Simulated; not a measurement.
A run for the program: R-B3LYP/def2-TZVPPD on CHF3 (SMILES FC(F)F) with ghost functions, monomers drawn apart or pushed together. Files ending in .json are basis or fitting sets from the Basis Set Exchange.

Input:
```yaml
crystal:
  periodic: [false, false, false]
  atoms:
    - {symbol: F, position_ang: [1.32170690, 0.53358195, 4.69325950]}
    - {symbol: C, position_ang: [0.09862856, 0.15624506, 4.27734857]}
    - {symbol: F, position_ang: [-0.79106210, 1.05305638, 4.74156704]}
    - {symbol: F, position_ang: [-0.18102780, -1.03360591, 4.84071420]}
    - {symbol: H, position_ang: [0.05788960, 0.09251544, 3.18791394]}
basis:
  gaussian:
    orbitals: def2-TZVPPD.json
    ghost_atoms:
      - {symbol: N, position_ang: [-0.07332316, -0.09997725, 0.02944916]}
      - {symbol: H, position_ang: [0.71954927, -0.60629838, -0.34933041]}
      - {symbol: H, position_ang: [-0.91135449, -0.58099922, -0.27843413]}
      - {symbol: H, position_ang: [-0.07790056, 0.81735182, -0.40294962]}
hamiltonian:
  xc: {name: B3LYP}
scf: {lower_state_search: off}
```

The log:

```
WARN dft: RAYON_NUM_THREADS=1 ignored (pool sized by the plan → 1); use --threads N
Functional definition: B3LYP
these checks for a lower state are left out or cut short: stability, starts, cluster_reference, orbital_swaps, neighbouring_geometries, increment
integrals: 0.15 GiB planned
1157 factors; their error is unknown
mean field: 1.36 GiB planned
mean field evaluation 1: about -9206.3122 eV, gradient 4.0e1 eV
mean field evaluation 2: about -9204.2345 eV, gradient 5.7e1 eV
mean field evaluation 4: about -9208.2159 eV, gradient 1.1e0 eV
mean field evaluation 8: about -9208.2281 eV, gradient 3.8e-1 eV
mean field evaluation 16: about -9208.2282 eV, gradient 5.8e-6 eV
mean field -9208.22821756 eV, -338.3961454341 hartree, gradient 5.8e-6 eV, S^2 0.000000; 0 other end points of the search recorded, 0 dependent functions left out
reference -9208.22846133 eV, -338.3961543926 hartree; 17, 17 occupied and 245, 245 virtual orbitals, 1157 factors
Total energy: -9208.22846133 eV, -338.3961543926 hartree
Checks for a lower state left out: stability, starts, cluster_reference, orbital_swaps, neighbouring_geometries, increment
```

The calculation finished and met its thresholds.

Cost: very roughly 4 core-seconds.
